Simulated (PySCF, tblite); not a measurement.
# C₄H₆O₂: deprotonation, part 2 of 4

tblite 0.8.0 and PySCF 2.14.0. Atoms count from 0. Earlier steps stand in the parts before.

## 10. Single point (C4H6O2): PBE0-D3(BJ)/ma-def2-TZVP in methanol

Geometry: PBE0-D3(BJ)/ma-def2-SVP.

The job: settings as JSON, then the geometry in Å.

```
{"job": {"kind": "sp", "xc": "PBE0", "basis": "ma-def2-TZVP", "d3": "d3bj", "grid": 2, "solvent": "methanol"}, "charge": 0, "multiplicity": 1}
C      1.941458    -0.217772     0.227838
C      0.641116     0.150491    -0.414006
O      0.539321     0.649478    -1.509185
C     -0.639340    -0.155696     0.399410
C     -1.941446     0.219513    -0.234898
O     -0.535662    -0.661637     1.491247
H      1.980650     0.144478     1.264993
H      2.774956     0.178713    -0.363745
H      2.017035    -1.315672     0.286800
H     -2.023586     1.318313    -0.264601
H     -1.978079    -0.115852    -1.280997
H     -2.773020    -0.195386     0.346686
```

What it wrote:

```text
final grid: 99480 points
cycle   1  E = -306.2643170635  dE = -4.816e-04  |g| = 5.832e-02  |ddm| = 4.207e-01
cycle   2  E = -306.2624520560  dE =  1.865e-03  |g| = 1.182e-01  |ddm| = 1.048e-01
cycle   3  E = -306.2649482659  dE = -2.496e-03  |g| = 1.880e-03  |ddm| = 6.236e-02
cycle   4  E = -306.2649490137  dE = -7.478e-07  |g| = 8.357e-04  |ddm| = 5.335e-03
cycle   5  E = -306.2649491492  dE = -1.354e-07  |g| = 3.879e-04  |ddm| = 1.770e-03
cycle   6  E = -306.2649491850  dE = -3.586e-08  |g| = 5.527e-05  |ddm| = 4.120e-04
cycle   7  E = -306.2649491856  dE = -5.732e-10  |g| = 7.489e-06  |ddm| = 6.715e-05
converged SCF energy = -306.2649491856
```

Wall time 18 s (1 thread of Arm Neoverse N1, shared host); peak memory 0.74 GiB.

## 11. Single point (C₄H₅O₂−): PBE0-D3(BJ)/ma-def2-TZVP in methanol

Geometry: PBE0-D3(BJ)/ma-def2-SVP.

The job: settings as JSON, then the geometry in Å.

```
{"job": {"kind": "sp", "xc": "PBE0", "basis": "ma-def2-TZVP", "d3": "d3bj", "grid": 2, "solvent": "methanol"}, "charge": -1, "multiplicity": 1}
C      1.853801    -0.351741     0.042787
C      0.663857     0.114347    -0.482841
O      0.455340     0.751628    -1.561507
C     -0.584370    -0.195265     0.352536
C     -1.883762     0.210873    -0.308460
O     -0.590307    -0.710841     1.459233
H      2.792230    -0.180175    -0.492190
H      1.864927    -0.889741     0.992315
H     -1.850480     1.283420    -0.550718
H     -1.978028    -0.298855    -1.279302
H     -2.731456    -0.029395     0.348531
```

What it wrote:

```text
final grid: 94112 points
cycle   1  E = -305.7702034594  dE = -2.553e-03  |g| = 5.082e-02  |ddm| = 1.282e+00
cycle   2  E = -305.7693337567  dE =  8.697e-04  |g| = 8.820e-02  |ddm| = 2.238e-01
cycle   3  E = -305.7707693436  dE = -1.436e-03  |g| = 1.199e-02  |ddm| = 9.090e-02
cycle   4  E = -305.7708019299  dE = -3.259e-05  |g| = 2.939e-03  |ddm| = 1.195e-02
cycle   5  E = -305.7708042186  dE = -2.289e-06  |g| = 9.871e-04  |ddm| = 7.869e-03
cycle   6  E = -305.7708044529  dE = -2.343e-07  |g| = 4.363e-04  |ddm| = 2.472e-03
cycle   7  E = -305.7708044964  dE = -4.347e-08  |g| = 1.486e-04  |ddm| = 5.929e-04
cycle   8  E = -305.7708045009  dE = -4.560e-09  |g| = 5.005e-05  |ddm| = 2.058e-04
converged SCF energy = -305.7708045009
```

It took 19 s on 1 thread of Arm Neoverse N1, shared host; peak memory 0.71 GiB.

## 12. Deprotonation: PBE0-D3(BJ)/ma-def2-TZVP

This step combines the energies above: geometries from PBE0-D3(BJ)/ma-def2-SVP, zero-point and thermal terms from GFN2-xTB.

The job: settings as JSON, then the geometry in Å.

```
{"job": {"kind": "ac", "geom": {"xc": "PBE0", "basis": "ma-def2-SVP", "d3": "d3bj", "grid": 1}, "level": {"xc": "PBE0", "basis": "ma-def2-TZVP", "d3": "d3bj", "solvents": ["methanol"]}}, "charge": 0, "multiplicity": 1}
C      1.941458    -0.217772     0.227838
C      0.641116     0.150491    -0.414006
O      0.539321     0.649478    -1.509185
C     -0.639340    -0.155696     0.399410
C     -1.941446     0.219513    -0.234898
O     -0.535662    -0.661637     1.491247
H      1.980650     0.144478     1.264993
H      2.774956     0.178713    -0.363745
H      2.017035    -1.315672     0.286800
H     -2.023586     1.318313    -0.264601
H     -1.978079    -0.115852    -1.280997
H     -2.773020    -0.195386     0.346686
```

Output (the driver's rows laid out field by field):

```text
deprotonation site by site, PBE0-D3(BJ)/ma-def2-TZVP // PBE0-D3(BJ)/ma-def2-SVP

row 1
  formula                 C4H5O2
  charge                  -1
  multiplicity            1
  smiles                  C=C([O-])C(C)=O
  kept                    yes
  pieces                  1
  point_group             C1
  atom                    0
  element                 C
  faults                  imaginary_mode
  electronic              1517.97
  enthalpy                1488.93
  free_energy             1460.5
  solution                methanol 1239.91
  share_gas               1.0
  share_solution          methanol 1.0
```

It took 2.9 min on 1 thread of Arm Neoverse N1, shared host; peak memory 0.71 GiB.

Energy needed to remove a proton (kJ/mol, gas phase, 298 K for the thermal columns):

```tsv
site	product	electronic	enthalpy	free energy
C0	C=C([O-])C(C)=O	1518.0	1488.9	1460.5
```

Free energies in a continuum (kJ/mol, same sign; the bare proton is left unsolvated, so these are no solution acidities or basicities): methanol: C0 1239.9.

The driver flags rows whose values are rough: an imaginary mode (C0).

## 13. Single point (C4H6O2): PBE0-D3(BJ)/6-311+G**

Geometry: PBE0-D3(BJ)/ma-def2-SVP.

Settings changed since step 12:

```diff
@@ -1,2 +1,2 @@
-{"job": {"kind": "ac", "geom": {"xc": "PBE0", "basis": "ma-def2-SVP", "d3": "d3bj", "grid": 1}, "level": {"xc": "PBE0", "basis": "ma-def2-TZVP", "d3": "d3bj", "solvents": ["methanol"]}}, "charge": 0, "multiplicity": 1}
+{"job": {"kind": "sp", "xc": "PBE0", "basis": "6-311+G**", "d3": "d3bj", "grid": 2}, "charge": 0, "multiplicity": 1}
 C      1.941458    -0.217772     0.227838
```

What it wrote:

```text
coarse grid: 10240 points
cycle   1  E = -305.9923825909  dE =  8.758e-01  |g| = 1.069e+00  |ddm| = 3.315e+00
cycle   2  E = -305.2145600683  dE =  7.778e-01  |g| = 2.310e+00  |ddm| = 4.728e+00
cycle   3  E = -306.2110484867  dE = -9.965e-01  |g| = 1.435e-01  |ddm| = 3.736e+00
cycle   4  E = -306.2150877946  dE = -4.039e-03  |g| = 7.275e-02  |ddm| = 2.469e-01
cycle   5  E = -306.2162808756  dE = -1.193e-03  |g| = 1.032e-02  |ddm| = 8.779e-02
cycle   6  E = -306.2163013941  dE = -2.052e-05  |g| = 3.711e-03  |ddm| = 1.690e-02
cycle   7  E = -306.2163040999  dE = -2.706e-06  |g| = 7.833e-04  |ddm| = 6.918e-03
final grid: 99480 points
cycle   8  E = -306.2215740366  dE = -7.817e-06  |g| = 1.475e-02  |ddm| = 7.031e-02
cycle   9  E = -306.2214503050  dE =  1.237e-04  |g| = 2.978e-02  |ddm| = 4.250e-02
cycle  10  E = -306.2216129717  dE = -1.627e-04  |g| = 1.876e-03  |ddm| = 3.001e-02
cycle  11  E = -306.2216136940  dE = -7.223e-07  |g| = 2.409e-04  |ddm| = 1.551e-03
cycle  12  E = -306.2216137065  dE = -1.258e-08  |g| = 4.756e-05  |ddm| = 3.581e-04
cycle  13  E = -306.2216137071  dE = -5.450e-10  |g| = 9.428e-06  |ddm| = 9.568e-05
converged SCF energy = -306.2216137071
```

Wall time 11 s (1 thread of Arm Neoverse N1, shared host).

## 14. Single point (C₄H₅O₂−): PBE0-D3(BJ)/6-311+G**

Geometry: PBE0-D3(BJ)/ma-def2-SVP.

The job: settings as JSON, then the geometry in Å.

```
{"job": {"kind": "sp", "xc": "PBE0", "basis": "6-311+G**", "d3": "d3bj", "grid": 2}, "charge": -1, "multiplicity": 1}
C      1.853801    -0.351741     0.042787
C      0.663857     0.114347    -0.482841
O      0.455340     0.751628    -1.561507
C     -0.584370    -0.195265     0.352536
C     -1.883762     0.210873    -0.308460
O     -0.590307    -0.710841     1.459233
H      2.792230    -0.180175    -0.492190
H      1.864927    -0.889741     0.992315
H     -1.850480     1.283420    -0.550718
H     -1.978028    -0.298855    -1.279302
H     -2.731456    -0.029395     0.348531
```

What it wrote:

```text
coarse grid: 9616 points
cycle   1  E = -305.3758086134  dE =  8.177e-01  |g| = 1.131e+00  |ddm| = 3.331e+00
cycle   2  E = -302.7603002436  dE =  2.616e+00  |g| = 2.964e+00  |ddm| = 6.622e+02
cycle   3  E = -305.4981423306  dE = -2.738e+00  |g| = 7.824e-01  |ddm| = 6.619e+02
cycle   4  E = -305.6287481788  dE = -1.306e-01  |g| = 2.017e-01  |ddm| = 1.550e+00
cycle   5  E = -305.6362653575  dE = -7.517e-03  |g| = 1.014e-01  |ddm| = 1.020e+00
cycle   6  E = -305.6386514665  dE = -2.386e-03  |g| = 2.279e-02  |ddm| = 3.113e-01
cycle   7  E = -305.6387698767  dE = -1.184e-04  |g| = 3.635e-03  |ddm| = 5.239e-02
cycle   8  E = -305.6387723257  dE = -2.449e-06  |g| = 1.898e-03  |ddm| = 1.193e-02
final grid: 94112 points
cycle   9  E = -305.6438941317  dE = -4.095e-06  |g| = 1.531e-02  |ddm| = 8.121e-02
cycle  10  E = -305.6437371381  dE =  1.570e-04  |g| = 3.191e-02  |ddm| = 7.823e-02
cycle  11  E = -305.6439380484  dE = -2.009e-04  |g| = 2.433e-03  |ddm| = 6.948e-02
cycle  12  E = -305.6439393484  dE = -1.300e-06  |g| = 6.888e-04  |ddm| = 1.079e-02
cycle  13  E = -305.6439394118  dE = -6.346e-08  |g| = 3.765e-04  |ddm| = 2.648e-03
cycle  14  E = -305.6439394420  dE = -3.018e-08  |g| = 3.738e-05  |ddm| = 1.088e-03
cycle  15  E = -305.6439394422  dE = -2.311e-10  |g| = 1.710e-05  |ddm| = 1.251e-04
converged SCF energy = -305.6439394422
```

It took 11 s on 1 thread of Arm Neoverse N1, shared host.

## 15. Deprotonation: PBE0-D3(BJ)/6-311+G**

This step combines the energies above: geometries from PBE0-D3(BJ)/ma-def2-SVP, zero-point and thermal terms from GFN2-xTB.

The job: settings as JSON, then the geometry in Å.

```
{"job": {"kind": "ac", "geom": {"xc": "PBE0", "basis": "ma-def2-SVP", "d3": "d3bj", "grid": 1}, "level": {"xc": "PBE0", "basis": "6-311+G**", "d3": "d3bj"}}, "charge": 0, "multiplicity": 1}
C      1.941458    -0.217772     0.227838
C      0.641116     0.150491    -0.414006
O      0.539321     0.649478    -1.509185
C     -0.639340    -0.155696     0.399410
C     -1.941446     0.219513    -0.234898
O     -0.535662    -0.661637     1.491247
H      1.980650     0.144478     1.264993
H      2.774956     0.178713    -0.363745
H      2.017035    -1.315672     0.286800
H     -2.023586     1.318313    -0.264601
H     -1.978079    -0.115852    -1.280997
H     -2.773020    -0.195386     0.346686
```

Output (the driver's rows laid out field by field):

```text
deprotonation site by site, PBE0-D3(BJ)/6-311+G** // PBE0-D3(BJ)/ma-def2-SVP

row 1
  formula                 C4H5O2
  charge                  -1
  multiplicity            1
  smiles                  C=C([O-])C(C)=O
  kept                    yes
  pieces                  1
  point_group             C1
  atom                    0
  element                 C
  faults                  imaginary_mode
  electronic              1516.68
  enthalpy                1487.64
  free_energy             1459.21
  share_gas               1.0
```

Wall time 22 s (1 thread of Arm Neoverse N1, shared host).

Energy needed to remove a proton (kJ/mol, gas phase, 298 K for the thermal columns):

```tsv
site	product	electronic	enthalpy	free energy
C0	C=C([O-])C(C)=O	1516.7	1487.6	1459.2
```

The driver flags rows whose values are rough: an imaginary mode (C0).

## 16. Single point (C₄H₆O₂): PBE0-D3(BJ)/def2-TZVP

Geometry: PBE0-D3(BJ)/ma-def2-SVP.

Settings changed since step 15:

```diff
@@ -1,2 +1,2 @@
-{"job": {"kind": "ac", "geom": {"xc": "PBE0", "basis": "ma-def2-SVP", "d3": "d3bj", "grid": 1}, "level": {"xc": "PBE0", "basis": "6-311+G**", "d3": "d3bj"}}, "charge": 0, "multiplicity": 1}
+{"job": {"kind": "sp", "xc": "PBE0", "basis": "def2-TZVP", "d3": "d3bj", "grid": 2}, "charge": 0, "multiplicity": 1}
 C      1.941458    -0.217772     0.227838
```

What it wrote:

```text
coarse grid: 10240 points
cycle   1  E = -306.0389474542  dE =  8.584e-01  |g| = 1.072e+00  |ddm| = 2.658e+00
cycle   2  E = -305.2796200460  dE =  7.593e-01  |g| = 2.298e+00  |ddm| = 3.336e+00
cycle   3  E = -306.2568366590  dE = -9.772e-01  |g| = 1.483e-01  |ddm| = 2.555e+00
cycle   4  E = -306.2611925701  dE = -4.356e-03  |g| = 7.324e-02  |ddm| = 1.970e-01
cycle   5  E = -306.2623890033  dE = -1.196e-03  |g| = 1.068e-02  |ddm| = 4.417e-02
cycle   6  E = -306.2624107912  dE = -2.179e-05  |g| = 3.823e-03  |ddm| = 8.546e-03
cycle   7  E = -306.2624136549  dE = -2.864e-06  |g| = 8.174e-04  |ddm| = 5.946e-03
final grid: 99480 points
cycle   8  E = -306.2542871673  dE = -2.632e-05  |g| = 1.390e-02  |ddm| = 4.813e-02
cycle   9  E = -306.2541784867  dE =  1.087e-04  |g| = 2.802e-02  |ddm| = 2.405e-02
cycle  10  E = -306.2543222560  dE = -1.438e-04  |g| = 1.855e-03  |ddm| = 1.766e-02
cycle  11  E = -306.2543229639  dE = -7.079e-07  |g| = 1.938e-04  |ddm| = 1.217e-03
cycle  12  E = -306.2543229719  dE = -7.970e-09  |g| = 5.535e-05  |ddm| = 2.216e-04
converged SCF energy = -306.2543229719
```

It took 15 s on 1 thread of Arm Neoverse N1, shared host.

## 17. Single point (C4H5O2−): PBE0-D3(BJ)/def2-TZVP

Geometry: PBE0-D3(BJ)/ma-def2-SVP.

The job: settings as JSON, then the geometry in Å.

```
{"job": {"kind": "sp", "xc": "PBE0", "basis": "def2-TZVP", "d3": "d3bj", "grid": 2}, "charge": -1, "multiplicity": 1}
C      1.853801    -0.351741     0.042787
C      0.663857     0.114347    -0.482841
O      0.455340     0.751628    -1.561507
C     -0.584370    -0.195265     0.352536
C     -1.883762     0.210873    -0.308460
O     -0.590307    -0.710841     1.459233
H      2.792230    -0.180175    -0.492190
H      1.864927    -0.889741     0.992315
H     -1.850480     1.283420    -0.550718
H     -1.978028    -0.298855    -1.279302
H     -2.731456    -0.029395     0.348531
```

What it wrote:

```text
coarse grid: 9616 points
cycle   1  E = -305.4180258904  dE =  8.053e-01  |g| = 1.138e+00  |ddm| = 2.627e+00
cycle   2  E = -304.5250991770  dE =  8.929e-01  |g| = 2.377e+00  |ddm| = 1.121e+01
cycle   3  E = -305.6492512895  dE = -1.124e+00  |g| = 3.525e-01  |ddm| = 9.778e+00
cycle   4  E = -305.6743156508  dE = -2.506e-02  |g| = 1.701e-01  |ddm| = 5.613e-01
cycle   5  E = -305.6794357918  dE = -5.120e-03  |g| = 7.780e-02  |ddm| = 2.721e-01
cycle   6  E = -305.6807680264  dE = -1.332e-03  |g| = 1.303e-02  |ddm| = 1.131e-01
cycle   7  E = -305.6807914115  dE = -2.339e-05  |g| = 7.090e-03  |ddm| = 2.591e-02
cycle   8  E = -305.6808036015  dE = -1.219e-05  |g| = 8.485e-04  |ddm| = 1.286e-02
cycle   9  E = -305.6808037242  dE = -1.227e-07  |g| = 4.427e-04  |ddm| = 2.178e-03
final grid: 94112 points
cycle  10  E = -305.6724953237  dE = -2.828e-05  |g| = 1.242e-02  |ddm| = 7.074e-02
cycle  11  E = -305.6723963148  dE =  9.901e-05  |g| = 2.563e-02  |ddm| = 3.042e-02
cycle  12  E = -305.6725238980  dE = -1.276e-04  |g| = 1.882e-03  |ddm| = 2.599e-02
cycle  13  E = -305.6725246532  dE = -7.552e-07  |g| = 5.768e-04  |ddm| = 3.505e-03
cycle  14  E = -305.6725246999  dE = -4.674e-08  |g| = 3.150e-04  |ddm| = 9.725e-04
cycle  15  E = -305.6725247212  dE = -2.122e-08  |g| = 3.426e-05  |ddm| = 4.012e-04
cycle  16  E = -305.6725247213  dE = -1.504e-10  |g| = 1.929e-05  |ddm| = 7.770e-05
converged SCF energy = -305.6725247213
```

Wall time 17 s (1 thread of Arm Neoverse N1, shared host).

## 18. Deprotonation: PBE0-D3(BJ)/def2-TZVP

This step combines the energies above: geometries from PBE0-D3(BJ)/ma-def2-SVP, zero-point and thermal terms from GFN2-xTB.

The job: settings as JSON, then the geometry in Å.

```
{"job": {"kind": "ac", "geom": {"xc": "PBE0", "basis": "ma-def2-SVP", "d3": "d3bj", "grid": 1}, "level": {"xc": "PBE0", "basis": "def2-TZVP", "d3": "d3bj"}}, "charge": 0, "multiplicity": 1}
C      1.941458    -0.217772     0.227838
C      0.641116     0.150491    -0.414006
O      0.539321     0.649478    -1.509185
C     -0.639340    -0.155696     0.399410
C     -1.941446     0.219513    -0.234898
O     -0.535662    -0.661637     1.491247
H      1.980650     0.144478     1.264993
H      2.774956     0.178713    -0.363745
H      2.017035    -1.315672     0.286800
H     -2.023586     1.318313    -0.264601
H     -1.978079    -0.115852    -1.280997
H     -2.773020    -0.195386     0.346686
```

Output (the driver's rows laid out field by field):

```text
deprotonation site by site, PBE0-D3(BJ)/def2-TZVP // PBE0-D3(BJ)/ma-def2-SVP

row 1
  formula                 C4H5O2
  charge                  -1
  multiplicity            1
  smiles                  C=C([O-])C(C)=O
  kept                    yes
  pieces                  1
  point_group             C1
  atom                    0
  element                 C
  faults                  imaginary_mode
  electronic              1527.51
  enthalpy                1498.47
  free_energy             1470.04
  share_gas               1.0
```

Wall time 33 s (1 thread of Arm Neoverse N1, shared host).

Energy needed to remove a proton (kJ/mol, gas phase, 298 K for the thermal columns):

```tsv
site	product	electronic	enthalpy	free energy
C0	C=C([O-])C(C)=O	1527.5	1498.5	1470.0
```

The driver flags rows whose values are rough: an imaginary mode (C0).

## 19. Single point (C₄H₆O₂): PBE0-D3(BJ)/ma-def2-SVP

Geometry: PBE0-D3(BJ)/ma-def2-SVP.

Settings changed since step 18:

```diff
@@ -1,2 +1,2 @@
-{"job": {"kind": "ac", "geom": {"xc": "PBE0", "basis": "ma-def2-SVP", "d3": "d3bj", "grid": 1}, "level": {"xc": "PBE0", "basis": "def2-TZVP", "d3": "d3bj"}}, "charge": 0, "multiplicity": 1}
+{"job": {"kind": "sp", "xc": "PBE0", "basis": "ma-def2-SVP", "d3": "d3bj", "grid": 2}, "charge": 0, "multiplicity": 1}
 C      1.941458    -0.217772     0.227838
```

What it wrote:

```text
coarse grid: 10240 points
cycle   1  E = -305.6579241599  dE =  8.194e-01  |g| = 1.002e+00  |ddm| = 4.118e+00
cycle   2  E = -304.9436885457  dE =  7.142e-01  |g| = 2.179e+00  |ddm| = 4.088e+00
cycle   3  E = -305.8620081647  dE = -9.183e-01  |g| = 1.223e-01  |ddm| = 3.201e+00
cycle   4  E = -305.8650262893  dE = -3.018e-03  |g| = 6.419e-02  |ddm| = 2.186e-01
cycle   5  E = -305.8659950971  dE = -9.688e-04  |g| = 9.068e-03  |ddm| = 7.967e-02
cycle   6  E = -305.8660116911  dE = -1.659e-05  |g| = 3.317e-03  |ddm| = 1.345e-02
cycle   7  E = -305.8660139361  dE = -2.245e-06  |g| = 7.350e-04  |ddm| = 5.527e-03
final grid: 99480 points
cycle   8  E = -305.9220984712  dE =  5.695e-06  |g| = 1.422e-02  |ddm| = 4.561e-02
cycle   9  E = -305.9219759406  dE =  1.225e-04  |g| = 2.891e-02  |ddm| = 4.361e-02
cycle  10  E = -305.9221381988  dE = -1.623e-04  |g| = 1.657e-03  |ddm| = 3.001e-02
cycle  11  E = -305.9221388328  dE = -6.340e-07  |g| = 8.101e-05  |ddm| = 1.589e-03
cycle  12  E = -305.9221388342  dE = -1.340e-09  |g| = 4.060e-05  |ddm| = 2.275e-04
converged SCF energy = -305.9221388342
```

Run time: 7.3 s. Hardware: 1 thread of Arm Neoverse N1, shared host.

(Continued in part 3 of 4.)
